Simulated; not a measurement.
For 1T (CdI2-type) TiTe₂, PBEsol+SOC (PAW) gives:

```
Quantity                           Value
------------------------------  --------
equilibrium lattice constant a   3.699 Å
c axis length                    6.449 Å
bulk modulus                    34.6 GPa
```

Problem. What does r²SCAN (plane waves, PAW) give for the same quantities?

Solution. 
- lattice constant a: 3.801 Å (goes up by 2.8 %)
- lattice parameter c: 6.901 Å (goes up by 7.0 %)
- bulk modulus: 15.0 GPa (decreases by 57 %)

Changes are worked out from the printed values.

Unless a cell is named, each level is at its own relaxed cell (PBEsol+SOC 25.47, r²SCAN 28.78 Å³/atom).

Caveats: for a layered or molecular solid the relaxed cell lies over 5 % above the published volume, where the minimum can be shallow (r²SCAN); the cell comes from a level without a dispersion term, which matters for the spacing of layers, chains or molecules (PBEsol+SOC, r²SCAN). The program's density-functional and Hartree–Fock values are scalar-relativistic unless marked +SOC, with PAW data made under PBE.

The program is an electronic-structure code.
